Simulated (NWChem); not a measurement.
# Atomisation of acetic acid (C$_{2}$H$_{4}$O$_{2}$)

```
C
O 1 1.2049
O 1 1.3515 2 122.45
H 3 0.9728 1 106.47 2 0.00
C 1 1.5075 2 125.96 3 180.00
H 5 1.0960 1 109.64 2 0.00
H 5 1.1009 6 110.13 1 -121.03
H 5 1.1009 6 110.13 7 -117.95
```
Charge 0, spin multiplicity 1.

The numbers come from NWChem runs, not from measurements. Structure: optimised with B3LYP/def2-SVP, a minimum by its harmonic frequencies. It is one conformer; others weren't searched.

Basis set: def2-TZVP. The atomisation energy is electronic alone: no zero-point, thermal, spin-orbit or counterpoise terms. No value is extrapolated to the basis-set limit. Free atoms are single determinants with multiplicities C 3, O 3, H 2.

B3LYP has NWChem's definition, with VWN1-RPA local correlation. The stability of the SCF solutions was not checked. Open-shell Hartree-Fock references start from PBE0 orbitals.

Task: Order these methods by the atomisation energy they give, lowest first: LDA (SVWN5), B3LYP, PBE0, HF.

Result: HF (561.0 kcal/mol), B3LYP (796.3 kcal/mol), PBE0 (802.3 kcal/mol), LDA (SVWN5) (938.1 kcal/mol)
